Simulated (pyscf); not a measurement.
Optimised with ωB97X-D3(BJ)/def2-SVP in PySCF.

Task: F–CH(F)–O–SiH₃ (SMILES FC(F)O[SiH3]) → O=CH–F (SMILES O=CF) + F–SiH₃ (SMILES F[SiH3])
Surface: singlet. Broken: C–F, O–Si. Formed: F–Si. Give ΔE‡ and ΔE from ωB97M-D3(BJ)/def2-TZVP, relative to the reactant's lowest minimum found.

Result: ΔE‡ = 1.33 eV, ΔE = -0.13 eV. Zero-point energy shifts the barrier by -0.05 eV. It is an elimination, with an imaginary mode of 455i cm⁻¹. This is the saddle that the search found; another between the same sides may lie lower.
